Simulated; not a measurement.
Trial structure: Hydrogen peroxide (intended: SMILES OO), torsions set: H3-O1-O2-H4 = 180 deg.

```xyz
4

O     -0.6310    -0.0221     0.3265
O      0.6311     0.0222    -0.3271
H     -1.2440    -0.0492    -0.4198
H      1.2439     0.0492     0.4203
```
Charge 0, spin multiplicity 1.

Task: What does the optimisation end at, by frozen-core CCSD(T)/def2-TZVP, restricted as run?

Result: After 5 energy evaluations the energy has fallen by 1.01 kcal/mol and the intended bonds are there. The end point (C2h): first-order saddle, 287i cm⁻¹. The set torsions now read -180°. The lowest imaginary mode moves mainly H4, H3. The symmetry of the start probably held the run here.
Pushed off the saddle, the structure relaxes by a further 0.88 kcal/mol and now the bonds are those of the previous point (now against before: another conformation, H–O–O–H torsions 116° against 180°). The end point (C2): minimum. The set torsions now read -116°.

Final geometry:
```xyz
4

O     -0.6685     0.1346     0.3029
O      0.6566     0.1815    -0.3046
H     -1.1350    -0.3906    -0.3642
H      1.1611    -0.3000     0.3677
```

Bonds are judged by distance (1.2 times the sum of covalent radii, 1.32 for bridging hydrogen, 1.5 where pieces are held stiffly; atoms across a flat four-ring of two O, N, S or halogen bridges, and doubly bridged s-block atoms, are not joined).
